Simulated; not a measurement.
Input file:

```yaml
crystal:
  periodic: [false, false, false]
  atoms:
    - {symbol: Ti, position_ang: [0.000000, 0.000000, 0.000000]}
    - {symbol: C, position_ang: [0.000000, 0.000000, 1.771600]}
basis:
  gaussian: {orbitals: def2-SVP}
total_charge: 1
magnetization: {spin_polarized: false, initial_magnetization: 1}
hamiltonian: {xc: {name: PBE0}}
correlation: {method: ccsdt_q_b, electrons: outside_noble_gas, diis_vectors: 12}
accuracy: high
scf: {lower_state_search: full}
```

```sh
$ dft run in.yaml --threads 1 --pin off --events-out ev --progress --plain --max-ram 2393MiB
```

The program prints:

```
952 factors; integrals over basis functions are off by at most 3.7e-9 eV
mean field evaluation 1: about -24107.1111 eV, gradient 8.7e1 eV
mean field evaluation 2: about -24107.1992 eV, gradient 8.7e1 eV
mean field evaluation 4: about -24121.7689 eV, gradient 3.8e1 eV
mean field evaluation 8: about -24127.1394 eV, gradient 1.6e1 eV
mean field evaluation 16: about -24127.8388 eV, gradient 3.4e-3 eV
mean field evaluation 32: about -24127.4775 eV, gradient 3.0e0 eV
mean field evaluation 64: about -24092.2577 eV, gradient 3.9e1 eV
mean field evaluation 96: about -24127.0808 eV, gradient 7.4e0 eV
mean field evaluation 128: about -24127.2615 eV, gradient 1.7e-1 eV
mean field evaluation 160: about -24127.2624 eV, gradient 1.6e-3 eV
...
cycle  37  -8.08239869 eV  change    1.2e-8 eV  update   1.5e-8
cycle  38  -8.08239869 eV  change    4.1e-9 eV  update   8.9e-9
cycle  39  -8.08239868 eV  change    8.6e-9 eV  update   6.4e-9
cycle  40  -8.08239869 eV  change   -7.7e-9 eV  update   4.3e-9
cycle  41  -8.08239869 eV  change  -6.1e-10 eV  update   2.6e-9
cycle  42  -8.08239869 eV  change  -7.1e-10 eV  update   1.4e-9
cycle  43  -8.08239869 eV  change    1.6e-9 eV  update  9.8e-10
cycle  44  -8.08239869 eV  change   3.0e-10 eV  update  7.1e-10
cycle  45  -8.08239869 eV  change    1.1e-9 eV  update  4.8e-10
cycle  46  -8.08239869 eV  change   1.3e-10 eV  update  2.6e-10
perturbative correction -0.20507787 eV, -0.0075364729 hartree
Total energy: -24107.44854406 eV, -885.9323933788 hartree
```

Ran on 1 thread of Arm Neoverse V2, shared host: 36 s wall, 0.25 GiB peak host memory.
